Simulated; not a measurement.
**CH5FN2O: single point in a Gaussian basis from a Python script**

A script is to give a single point in a Gaussian basis; the system is CH5FN2O. SMILES: NC(N)(O)F.

Program: an electronic-structure code, driven from Python. Level of theory: revpbe0/def2-SVP. These are calculated values, not measurements.

## (1) The structure

Bond lengths: N1–C2 1.402 Å, C2–N3 1.385 Å, C2–O4 1.442 Å, C2–F5 1.334 Å, N1–H6 1.055 Å, N1–H7 0.964 Å, N3–H8 0.958 Å, N3–H9 1.061 Å, O4–H10 0.940 Å. Angles: N1–C2–N3 104.7°, N1–C2–O4 111.0°, N1–C2–F5 113.2°, N3–C2–O4 109.4°, N3–C2–F5 109.6°, O4–C2–F5 108.9°, C2–N1–H6 101.9°, C2–N1–H7 107.6°, H6–N1–H7 108.5°, C2–N3–H8 106.7°, C2–N3–H9 107.6°, H8–N3–H9 102.9°, C2–O4–H10 98.4°.

The script holds or builds the structure itself.

## (2) The script

energy.py reads:

```python
"""Electronic structure of the CH5FN2O molecule."""

import dft
from ase import Atoms
import numpy as np

params = {
    "basis_set": "def2-SVP",
    "xc": "revpbe0",
}


def main() -> None:
    atoms = Atoms(["N", "C", "N", "O", "F", "H", "H", "H", "H", "H"], positions=[
        (-0.8822, -0.8202, -0.4997),
        (-0.0607, 0.2686, -0.1752),
        (0.3042, 0.0519, 1.1433),
        (1.1207, 0.289, -1.0016),
        (-0.6814, 1.4451, -0.2794),
        (-1.2024, -0.569, -1.473),
        (-0.3219, -1.6023, -0.5545),
        (-0.4934, -0.1962, 1.6118),
        (0.545, 0.9929, 1.5691),
        (1.7552, 0.0891, -0.3378),
    ])
    geometry = dft.Crystal.molecule_from_ase(atoms)

    setup = (
        geometry.calculation()
        .basis(gaussian=params["basis_set"])
        .functional(params["xc"])
        .forces()
    )
    result = setup.run(threads=1)
    r = result.report

    print(f"E = {r['free_energy_ev']:.6f} eV = {r['free_energy_ev'] / 27.211386246:.7f} Ha")
    print("converged:", r["converged"], " doubts:", r["published_state_doubts"] or "none")

    symbols = [site.symbol for site in geometry.cartesian_sites]
    print("forces (eV/A)")
    for symbol, f in zip(symbols, r["forces_ev_ang"]):
        print(f"  {symbol:2s} {f[0]:9.4f} {f[1]:9.4f} {f[2]:9.4f}")

    charges = r["charge_distribution"]
    print("dipole moment", round(4.803205 * float(np.linalg.norm(charges["dipole_moment_e_ang"])), 3), "D")
    print("Mulliken:", [(s, round(q, 3)) for s, q in zip(symbols, charges["mulliken_charges_e"])])


if __name__ == "__main__":
    main()
```

## (3) What the engine is handed

The engine receives this input:

```yaml
crystal:
  periodic: [false, false, false]
  atoms:
    - { symbol: "N", position_ang: [-0.8822, -0.8202, -0.4997] }
    - { symbol: C, position_ang: [-0.0607, 0.2686, -0.1752] }
    - { symbol: "N", position_ang: [0.3042, 0.0519, 1.1433] }
    - { symbol: O, position_ang: [1.1207, 0.289, -1.0016] }
    - { symbol: F, position_ang: [-0.6814, 1.4451, -0.2794] }
    - { symbol: H, position_ang: [-1.2024, -0.569, -1.473] }
    - { symbol: H, position_ang: [-0.3219, -1.6023, -0.5545] }
    - { symbol: H, position_ang: [-0.4934, -0.1962, 1.6118] }
    - { symbol: H, position_ang: [0.545, 0.9929, 1.5691] }
    - { symbol: H, position_ang: [1.7552, 0.0891, -0.3378] }
basis:
  gaussian:
    orbitals: def2-SVP
hamiltonian:
  xc: revpbe0
output:
  forces: true
```

## (4) The run

Started as:

```bash
$ python energy.py
```

The program printed:

```text
E = -8851.197853 eV = -325.2755215 Ha
converged: True  doubts: none
forces (eV/A)
  N    -3.4877    2.9185   -2.4389
  C     2.0439   -1.1996   -0.5291
  N     3.6975    2.7004    1.4132
  O    -1.8907    0.8147    0.0993
  F    -0.9343    0.9555   -1.0344
  H     0.1270   -0.9789    1.0859
  H     1.5679   -2.3309   -0.3012
  H    -2.6236   -1.1882    1.7015
  H     0.0575   -1.4004   -0.5755
  H     1.4425   -0.2912    0.5793
dipole moment 1.416 D
Mulliken: [('N', -0.19), ('C', 0.28), ('N', -0.201), ('O', -0.278), ('F', -0.201), ('H', 0.122), ('H', 0.099), ('H', 0.096), ('H', 0.119), ('H', 0.154)]
```

Run time: 4.6 s. Hardware: 1 thread of Arm Neoverse V1, shared host; peak memory 0.25 GiB.

## (5) The run's own record

The report of the run holds:

```tsv
item	value
SCF cycles in all	17
orbitals	95
total energy (eV)	-8851.19785
```

## (6) Summary of results

| quantity | value |
| --- | --- |
| total energy | -8851.1979 eV |
| largest force | 5.160 eV/Å |
| dipole moment | 1.42 D |

Forces reach 5.16 eV/Å, so the atoms aren't at rest. Total energies depend on the basis set; only differences at equal settings carry meaning. The geometry is a force-field or estimated start, not a minimum of this method, and the basis set is short of its limit.
